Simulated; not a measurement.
Stretching the C3–H7 bond in C3H6 (SMILES C=CC) (multiplicity 1 held, fragments rigid). Energies count from the point at 1.094 Å.
Geometry at that point (charge 0, multiplicity 1):
```xyz
9

C      1.246     0.071    -0.349
C      0.180    -0.146     0.412
C     -1.239     0.052    -0.016
H      1.150     0.419    -1.372
H      2.250    -0.092     0.020
H      0.327    -0.495     1.431
H     -1.743     0.782     0.624
H     -1.300     0.403    -1.047
H     -1.806    -0.880     0.064
```

Restricted levels (R-, RO-) in cc, def2 and unpolarised 6-31G sets keep to the state of the molecule at rest. Active spaces are followed from a long bond inwards. Levels need not reach the same state.

Frozen-core correlation.

Codes used: the program with Gaussian orbitals. Values without a source in brackets are computed.

Energies in kcal/mol.

```json
[
 {"R (Å)": "0.875", "R-SCS-MP2/cc-pVDZ": "32.9", "SC-NEVPT2 on CASSCF(2,2)/cc-pVDZ": "33.6", "FIC-NEVPT4(SD) on CASSCF(2,2)/cc-pVDZ": "33.1", "FIC-MRCISD+Q on CASSCF(2,2)/cc-pVDZ": "33.1"},
 {"R (Å)": "0.985", "R-SCS-MP2/cc-pVDZ": "7.2", "SC-NEVPT2 on CASSCF(2,2)/cc-pVDZ": "7.5", "FIC-NEVPT4(SD) on CASSCF(2,2)/cc-pVDZ": "7.3", "FIC-MRCISD+Q on CASSCF(2,2)/cc-pVDZ": "7.3"},
 {"R (Å)": "1.094", "R-SCS-MP2/cc-pVDZ": "0.0", "SC-NEVPT2 on CASSCF(2,2)/cc-pVDZ": "0.0", "FIC-NEVPT4(SD) on CASSCF(2,2)/cc-pVDZ": "0.0", "FIC-MRCISD+Q on CASSCF(2,2)/cc-pVDZ": "0.0"},
 {"R (Å)": "1.203", "R-SCS-MP2/cc-pVDZ": "3.0", "SC-NEVPT2 on CASSCF(2,2)/cc-pVDZ": "2.5", "FIC-NEVPT4(SD) on CASSCF(2,2)/cc-pVDZ": "2.8", "FIC-MRCISD+Q on CASSCF(2,2)/cc-pVDZ": "2.8"},
 {"R (Å)": "1.313", "R-SCS-MP2/cc-pVDZ": "11.3", "SC-NEVPT2 on CASSCF(2,2)/cc-pVDZ": "10.3", "FIC-NEVPT4(SD) on CASSCF(2,2)/cc-pVDZ": "10.7", "FIC-MRCISD+Q on CASSCF(2,2)/cc-pVDZ": "10.8"},
 {"R (Å)": "1.477", "R-SCS-MP2/cc-pVDZ": "28.0", "SC-NEVPT2 on CASSCF(2,2)/cc-pVDZ": "25.9", "FIC-NEVPT4(SD) on CASSCF(2,2)/cc-pVDZ": "26.6", "FIC-MRCISD+Q on CASSCF(2,2)/cc-pVDZ": "26.7"},
 {"R (Å)": "1.641", "R-SCS-MP2/cc-pVDZ": "45.9", "SC-NEVPT2 on CASSCF(2,2)/cc-pVDZ": "42.2", "FIC-NEVPT4(SD) on CASSCF(2,2)/cc-pVDZ": "43.1", "FIC-MRCISD+Q on CASSCF(2,2)/cc-pVDZ": "43.3"},
 {"R (Å)": "1.914", "R-SCS-MP2/cc-pVDZ": "73.2", "SC-NEVPT2 on CASSCF(2,2)/cc-pVDZ": "65.8", "FIC-NEVPT4(SD) on CASSCF(2,2)/cc-pVDZ": "66.9", "FIC-MRCISD+Q on CASSCF(2,2)/cc-pVDZ": "67.1"},
 {"R (Å)": "2.188", "R-SCS-MP2/cc-pVDZ": "95.2", "SC-NEVPT2 on CASSCF(2,2)/cc-pVDZ": "82.8", "FIC-NEVPT4(SD) on CASSCF(2,2)/cc-pVDZ": "83.8", "FIC-MRCISD+Q on CASSCF(2,2)/cc-pVDZ": "84.0"},
 {"R (Å)": "2.516", "R-SCS-MP2/cc-pVDZ": "114.5", "SC-NEVPT2 on CASSCF(2,2)/cc-pVDZ": "95.1", "FIC-NEVPT4(SD) on CASSCF(2,2)/cc-pVDZ": "96.0", "FIC-MRCISD+Q on CASSCF(2,2)/cc-pVDZ": "96.2"},
 {"R (Å)": "2.954", "R-SCS-MP2/cc-pVDZ": "130.0", "SC-NEVPT2 on CASSCF(2,2)/cc-pVDZ": "102.3", "FIC-NEVPT4(SD) on CASSCF(2,2)/cc-pVDZ": "103.1", "FIC-MRCISD+Q on CASSCF(2,2)/cc-pVDZ": "103.3"},
 {"R (Å)": "3.501", "R-SCS-MP2/cc-pVDZ": "135.8", "SC-NEVPT2 on CASSCF(2,2)/cc-pVDZ": "104.9", "FIC-NEVPT4(SD) on CASSCF(2,2)/cc-pVDZ": "105.6", "FIC-MRCISD+Q on CASSCF(2,2)/cc-pVDZ": "105.9"}
]
```

Doubts at one or more of the structures used: a restricted determinant that unrestricted orbitals would lower (R-SCS-MP2/cc-pVDZ).
